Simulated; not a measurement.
Input for the program: U-CCSD(T)/def2-TZVPPD on NaCl, a point of a bond scan (R = 5.435 Å). Files ending in .json are basis or fitting sets from the Basis Set Exchange.

Input:
```yaml
crystal:
  periodic: [false, false, false]
  atoms:
    - {symbol: Na, position_ang: [-0.00000000, -0.00000000, -1.43463971]}
    - {symbol: Cl, position_ang: [0.00000000, 0.00000000, 4.00011309]}
basis:
  gaussian:
    orbitals: def2-TZVPPD.json
correlation: {method: ccsd_t, electrons: outside_noble_gas}
scf: {omitted_lower_state_checks: [cluster_reference]}
magnetization: {spin_polarized: true, initial_magnetization: 0}
```

**Question.** Predict the final total energy.

**Answer.** -621.5630 hartree (reference determinant -621.3340, T1 diagnostic 0.012).

**Question.** How many basis functions does it have, and what does it roughly cost on one machine?

**Answer.** 86 functions; about 7 core-seconds (a rough figure).
